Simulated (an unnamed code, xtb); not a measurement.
System: pyrazine, C₄H₄N₂, net charge 0, singlet state. SMILES: c1cnccn1

Atoms: C1, C2, N3, C4, C5, N6, H7, H8, H9, H10. Bonds: C1-C2, C1-N6, C1-H7, C2-N3, C2-H8, N3-C4, C4-C5, C4-H9, C5-N6, C5-H10.

Optimised bond lengths (Å) and angles (degrees) at several levels: GFN2-xTB with xtb; B3LYP-D3(BJ)/def2-TZVP with the unnamed code; wB97X-V/def2-TZVP with the unnamed code.

```
coordinate  GFN2-xTB  B3LYP-D3(BJ)/def2-TZVP  wB97X-V/def2-TZVP
----------  --------  ----------------------  -----------------
C1-C2          1.389                   1.391              1.391
C1-N6          1.324                   1.331              1.330
C1-H7          1.081                   1.084              1.087
N3-C4          1.324                   1.331              1.330
C2-C1-N6       121.5                   121.9              122.0
C2-C1-H7       122.2                   120.9              120.8
N6-C1-H7       116.4                   117.2              117.2
C1-N6-C5       117.0                   116.2              116.0
N3-C4-C5       121.5                   121.9              122.0
```
